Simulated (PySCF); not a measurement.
Constitutional and geometric isomers with formula C3H6O. Gas-phase values, no solvent. One relaxed conformer stands for each flexible species; it need not be the lowest. Strings in code marks are SMILES.

Quantity: electronic energy of isomers of C3H6O relative to `CC(C)=O`, in kcal/mol.

Level 1: PBE-D3(BJ)/def2-TZVP // B3LYP-D3(BJ)/def2-TZVP (PySCF)
Level 2: B3LYP/6-311+G** // B3LYP-D3(BJ)/def2-TZVP (PySCF)
Level 3: PBE/6-31G* // B3LYP-D3(BJ)/def2-TZVP (PySCF)
Level 4: HF/6-31G* // B3LYP-D3(BJ)/def2-TZVP (PySCF)

```json
[
 {"species": "`C[C@@H]1CO1`", "level 2": "31.3", "level 3": "26.5", "level 4": "33.5"},
 {"species": "`C/C=C\\O` (C–C–O–H torsion 0°)", "level 2": "16.2", "level 3": "20.1", "level 4": "23.5"},
 {"species": "`OC1CC1` (H–O–C–C torsion 37°)", "level 2": "31.6", "level 3": "32.9", "level 4": "37.2"},
 {"species": "`C/C=C/O` (C–C–O–H torsion 180°)", "level 2": "17.4", "level 3": "22.1", "level 4": "25.0"},
 {"species": "`C1COC1`", "level 2": "33.8", "level 3": "29.6", "level 4": "33.6"},
 {"species": "`C=COC` (C–C–O–C torsion 0°)", "level 2": "26.0", "level 3": "26.3", "level 4": "29.2"}
]
```

Task: What does level 1 give for each, and how far do the other levels lie from it on average?

Result: 
- `C[C@@H]1CO1`: 27.3
- `C/C=C\O` (C–C–O–H torsion 0°): 15.6
- `OC1CC1` (H–O–C–C torsion 37°): 28.7
- `C/C=C/O` (C–C–O–H torsion 180°): 17.2
- `C1COC1`: 31.0
- `C=COC` (C–C–O–C torsion 0°): 25.6
Mean absolute difference from level 1, which has limits of its own, over these rows (drawn at random from the members that have all these levels): level 2 1.82 kcal/mol, level 3 2.74 kcal/mol, level 4 6.09 kcal/mol.
